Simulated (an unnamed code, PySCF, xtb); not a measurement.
Pair of molecules: HF (SMILES F) (first 2 atoms) with HF (SMILES F); geometry from B3LYP-D3(BJ)/def2-TZVP, rigid monomers moved along the line of their centres of mass till F1···H4 is 2.07 Å.
(charge 0, multiplicity 1):
```xyz
4

F     -0.0019    -0.0457     0.2412
H     -0.5306    -0.7020    -0.1468
F     -0.1528    -0.3609     3.2068
H     -0.0077    -0.1391     2.3135
```

Interaction energies are E(AB) − E(A) − E(B) at the monomers' geometry in the complex; basis-set methods are counterpoise corrected. Rows marked so take none.

Rows in 3-21G carry no dispersion term and start afresh at each structure.

Codes used: unnamed code (Gaussian orbitals); PySCF for 3-21G rows; xtb for the GFN methods. Values without a source in brackets are computed.

Q: One of these levels gives -17.9 kJ/mol for the interaction energy. Which?
A. B3LYP/3-21G (no counterpoise)
B. HF/aug-cc-pVQZ
C. GFN2-xTB

A: C, GFN2-xTB. The others give -15.6 (HF/aug-cc-pVQZ), -45.7 (B3LYP/3-21G (no counterpoise))

The unnamed code is a quantum-chemistry and plane-wave program.
